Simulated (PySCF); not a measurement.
These are TPSSh-D3(BJ)/def2-TZVP in PySCF values and carry that method's errors. All species are isolated molecules in the gas phase. One relaxed conformer stands for a flexible species; it need not be the lowest. Excitations are Tamm–Dancoff values on a coarser integration grid. The basis has no diffuse functions, so Rydberg states are missing or too high.

Reference species (SMILES): `C=[OH+]` (charge +1, multiplicity 1).

```json
{
 "S1 excitation (TDA)": "6.25 eV",
 "LUMO": "-10.59 eV",
 "brightest of the four lowest singlets (TDA)": "10.82 eV"
}
```

After one change: the S1 excitation (TDA) falls by 0.70 eV; the LUMO increases by 1.69 eV; the brightest of the four lowest singlets (TDA) decreases by 3.46 eV.

### Question
What was changed between the two runs? The new species is one of these.
A. `[H]/[O+]=[CH]\[GeH3]`
B. `[H]/[O+]=C\O` (H–O–C–O torsion 0°)
C. `[H]/[O+]=C/N`
D. `[H]/[O+]=C\CC` (C–C–C–O torsion 110°)

### Answer
D, `[H]/[O+]=C\CC` (C–C–C–O torsion 110°)
